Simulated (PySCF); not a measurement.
# Unknowns

Calculated, not measured (PySCF): geometry: GFN2-xTB, B3LYP/pcJ-1 coupling constants (spin–dipole term left out of most H,H and C,H couplings), shieldings: GIAO PBE0/pcSseg-1. One averaged value for each set of equivalent atoms, single conformer, no solvent model, non-relativistic Hamiltonian.

δ = σ(ref) − σ, references computed at the same level: TMS for ¹H, ¹³C. Multiplet labels drop J under 1 Hz and among equivalent protons, and merge close values. Unscaled 3J(H,H) run several per cent high. Where no couplings were computed, multiplicities follow the n + 1 count of equivalent neighbours, and m marks all less simple cases (inequivalent or close neighbours, rings, F or P nearby). Shifts are as computed. Against solution values, carbons near 30 ppm lie about +3 ppm off and those near 130 ppm about +5 ppm. Of 1211 compounds with measured shifts, 218 miss one by over three times the rms of a fit or turn the order of signals round; such compounds aren't used in these exercises.

Question: C$_{4}$H$_{4}$N$_{2}$. ¹H NMR (600 MHz, computed): δ 9.60 (d, J = 1.6 Hz, 1H), 9.05 (d, J = 5.4 Hz, 2H), 7.34 (td, J = 5.4, 1.6 Hz, 1H). ¹³C{¹H} NMR (computed): δ 165.6 (CH), 163.3 (CH), 127.0 (CH). Identify the compound.

Answer: pyrimidine (SMILES c1cncnc1). The formula gives 4 degrees of unsaturation (1 ring in the answer). 3 carbon signals for 4 carbons: some carbons are equivalent by symmetry or fast rotation. Carbon types of the structure: 4 × CH, which accounts for all hydrogens. δC 163.3: aromatic CH next to a ring nitrogen; the adjacent pyridine-type nitrogen withdraws density from it. δC 127.0: aromatic CH; the aromatic region. δH 9.60: hydrogen on an aromatic CH between two ring heteroatoms; ring-current deshielding. δH 9.05: hydrogen on an aromatic CH next to a ring nitrogen; ring current plus the neighbouring ring nitrogen. The protons at 7.34 and 9.05 share a coupling of 5.4 Hz (vicinal, an ortho-type coupling).

The shifts were computed for this structure.

Question: C$_{6}$H$_{11}$ClOSi. ¹H NMR (400 MHz, computed): δ 9.62 (s, 1H), 5.68 (t, 2H), 2.37 (s, 3H), 2.14 (s, 3H), 1.45 (t, 2H). ¹³C{¹H} NMR (computed): δ 193.1, 175.8, 141.7, 27.9, 22.6, 20.2. Give a structure.

Answer: SMILES CC(C)=C(C=O)C[SiH2]Cl. The formula gives 2 degrees of unsaturation (no ring in the answer). 6 carbon signals for 6 carbons: no two carbons are equivalent. Carbon types of the structure: 2 × C, 1 × CH, 1 × CH2, 2 × CH3, leaving 2 H on heteroatoms. δC 193.1: aldehyde carbonyl carbon; low-lying n→π* states of the double bond to the heteroatom give a large paramagnetic term (-257 ppm). δC 175.8: β carbon of a C=C–C=O unit; conjugation with the carbonyl draws π density from the β position. δC 141.7: α carbon of a C=C–C=O unit; the olefinic region. δH 9.62: hydrogen on an aldehyde carbonyl carbon; the formyl region, downfield of aromatic protons.

This is the structure that produced the data.

Wall time of the runs: B3LYP/pcJ-1 indirect spin-spin coupling (10 atoms), 28 s; PBE0/pcSseg-1 NMR shielding (2 runs, 10 to 20 atoms), 15 s to 1.7 min each. They ran on one thread of Intel Xeon at 2.7 GHz (where recorded). This isn't a like-for-like benchmark. Some hosts were shared with other jobs.
